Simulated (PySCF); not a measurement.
## Highest orbital energy against ionisation energy along group 16

Calculated with PySCF 2.14, no spin-orbit coupling. Each cell gives −ε(HOMO) / ΔSCF in eV; NIST values include spin-orbit coupling, (s) semi-empirical, (t) theoretical.

```csv
species,UHF,LDA,PBE,PBE0,r2SCAN,NIST (lowest levels)
"O (x2c-QZVPPall, spin-free X2C)",14.182 / 12.012,7.399 / 13.983,7.547 / 14.040,9.450 / 13.830,7.883 / 13.692,13.618
"S (x2c-QZVPPall, spin-free X2C)",10.306 / 9.219,6.139 / 10.550,6.126 / 10.409,7.395 / 10.385,6.404 / 10.372,10.360
"Se (x2c-QZVPPall, spin-free X2C)",9.452 / 8.541,5.795 / 9.891,5.687 / 9.637,6.850 / 9.624,5.978 / 9.674,9.752
"Te (x2c-QZVPPall, spin-free X2C)",8.496 / 7.732,5.403 / 9.015,5.265 / 8.739,6.287 / 8.736,5.505 / 8.748,9.010
"Po (x2c-QZVPPall, spin-free X2C)",7.980 / 7.278,5.173 / 8.630,4.998 / 8.320,5.951 / 8.300,5.196 / 8.267,8.418
```

Problem. How far is −ε(HOMO) from ΔSCF on average for each method, and why?

Solution. UHF 1.13 eV; LDA -4.43 eV; PBE -4.30 eV; PBE0 -2.99 eV; r2SCAN -3.96 eV. Hartree-Fock orbital energies lack relaxation and so exceed the ΔSCF value; semilocal functionals have convex E(N) from self-interaction, so their HOMO lies far too high; exact exchange moves hybrids part of the way back.
